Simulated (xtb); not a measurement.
xtb input:

```bash
xtb mol.xyz --gfn 2 --sp --chrg 0 --uhf 0
```
mol.xyz:
```
8

C     -0.02656740    -0.39643901     0.74037214
N     -0.04025319     0.87186173     0.00009760
C     -0.04739019    -0.39723479    -0.73890413
H      0.88684478     1.28341918    -0.01317394
H     -0.93332050    -0.60983971     1.29271705
H     -0.96932769    -0.61121579    -1.26527787
H      0.88822522    -0.70100522     1.23593203
H      0.85309603    -0.70234775    -1.25968851
```

### Question
What final total energy does it print?

### Answer
-9.70636 Eh (GFN2-xTB).
